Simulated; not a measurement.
Cost and result for the atomization energy of C$_{2}$F$_{2}$O$_{2}$ (`O=C(F)C(=O)F`) (6 atoms, 5 bonds).

Charge 0, multiplicity 1. Geometry: relaxed with PBE0-D4/def2-TZVP. It is one conformer, not always the lowest. Program: an electronic-structure code. Hardware: A = 2 threads of an AMD EPYC 7R13 on a shared host; B = 2 threads of an AMD EPYC 7R13 on a shared host and a share of an NVIDIA H100 80 GB. Times are those of one run each, without the atoms' runs, and a repeat can differ threefold. Electronic energies, without spin–orbit coupling; frozen cores. CCSD(T)/CBS extrapolates def2-TZVPP and def2-QZVPP, and its time is that of the two runs behind it. T1 = 0.016. B3LYP takes the VWN-RPA correlation (the form of Gaussian; ORCA's B3LYP/G).

CCSD(T)/CBS is a level of theory with its own doubt, some kJ/mol a heavy atom from the limit and from the frozen cores, so smaller differences don't rank the functionals.

```
                                 level  functions  wall time
            LDA (SPW92)/def2-TZVPP [A]        186      1.2 s
              revPBE-D4/def2-TZVPP [A]        186      1.9 s
               BHLYP-D4/def2-TZVPP [A]        186      1.9 s
           CAM-B3LYP-D4/def2-TZVPP [A]        186      2.1 s
                CCSD(T)/def2-TZVPP [B]        186      2.7 s
                PBE0-D4/def2-TZVPP [A]        186      2.8 s
 B3LYP-D4/def2-TZVPP (with forces) [A]        186      3.2 s
r2SCAN-D4/def2-TZVPP (with forces) [A]        186      3.6 s
                  CCSD(T)/def2-SVP [A]         84      4.3 s
                ωB97X-V/def2-TZVPP [A]        186      4.6 s
  ωB97M-V/def2-TZVPP (with forces) [A]        186      6.5 s
                CCSD(T)/def2-QZVPP [B]        342       13 s
                     CCSD(T)/CBS(def2)          –       16 s
```

(1) What atomization energy does each give, and how far from CCSD(T)/CBS? (Best estimate.)

Answers

(1) Computed: 
| level | atomization (kJ/mol) | difference from CCSD(T)/CBS | per bond |
| --- | --- | --- | --- |
| LDA (SPW92)/def2-TZVPP [A] | 3534.1 | 700.6 | 140.1 |
| revPBE-D4/def2-TZVPP [A] | 2916.7 | 83.2 | 16.6 |
| BHLYP-D4/def2-TZVPP [A] | 2611.3 | -222.2 | -44.4 |
| CAM-B3LYP-D4/def2-TZVPP [A] | 2858.6 | 25.1 | 5.0 |
| CCSD(T)/def2-TZVPP [B] | 2744.1 | -89.4 | -17.9 |
| PBE0-D4/def2-TZVPP [A] | 2873.6 | 40.1 | 8.0 |
| B3LYP-D4/def2-TZVPP (with forces) [A] | 2830.5 | -3.0 | -0.6 |
| r2SCAN-D4/def2-TZVPP (with forces) [A] | 2884.1 | 50.6 | 10.1 |
| CCSD(T)/def2-SVP [A] | 2702.3 | -131.2 | -26.2 |
| ωB97X-V/def2-TZVPP [A] | 2856.3 | 22.8 | 4.6 |
| ωB97M-V/def2-TZVPP (with forces) [A] | 2860.7 | 27.2 | 5.4 |
| CCSD(T)/def2-QZVPP [B] | 2797.2 | -36.3 | -7.3 |
| CCSD(T)/CBS(def2) | 2833.5 | 0.0 | 0.0 |

In def2-TZVPP, CCSD(T) changes the Hartree–Fock value by +960.4 kJ/mol (the triples alone add +88.8 kJ/mol) and MP2 changes it by +1139.5 kJ/mol; breaking electron pairs costs correlation energy, which Hartree–Fock lacks. The D4 term adds +16.2 kJ/mol with B3LYP and +8.3 kJ/mol with PBE0; it sums over pairs of atoms, weighted by their polarisabilities, and B3LYP, whose exchange is more repulsive, gets the larger term. Leaving LDA and LC-ωPBE aside and taking each functional with its dispersion term where it has one, the values, not all of them listed here, spread over 437.7 kJ/mol, from BHLYP-D4 to PBE-D4. LDA lies +495.2 kJ/mol from PBE without D4, its usual overbinding.
